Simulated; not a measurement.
Reaction (substitution at a C–C bond): `CCC(C)S` + `OCS` → `COCS` + `CC(C)S`

Gas-phase electronic energies from the program, PBE0-D4/def2-TZVP geometries. CCSD(T)/CBS is the MP2 limit (def2-TZVPP, def2-QZVPP) plus CCSD(T) − MP2 in def2-TZVPP, frozen cores. This one scheme is used for every species. One conformer a species, not always the lowest.

```tsv
species	MP2/def2-QZVPP energy (Eh)
`CCC(C)S`	-555.86774
`OCS`	-513.29588
`COCS`	-552.51892
`CC(C)S`	-516.63227
```

(1) Work out ΔE.

Largest T1 diagnostic among the species: 0.011.

Results:

(1) ΔE = (-552.51892) + (-516.63227) − (-555.86774) − (-513.29588) = 0.01243 Eh = +0.34 eV. CCSD(T)/CBS gives +0.31 eV.

In def2-TZVPP, CCSD(T) changes the Hartree–Fock value by +0.07 eV (the triples alone add −0.01 eV) and MP2 changes it by +0.12 eV. From PBE to PBE0 (25 % exact exchange), in def2-TZVPP and without D4, ΔE moves by +0.04 eV.

Wall times of runs on species here: PBE0-D4/def2-TZVP vibrational analysis (3 runs), 35 s to 4.3 min each. They ran on 2 to 4 threads of Intel Xeon or Intel Xeon Platinum 8488C (where recorded). Some shared hosts; development build.
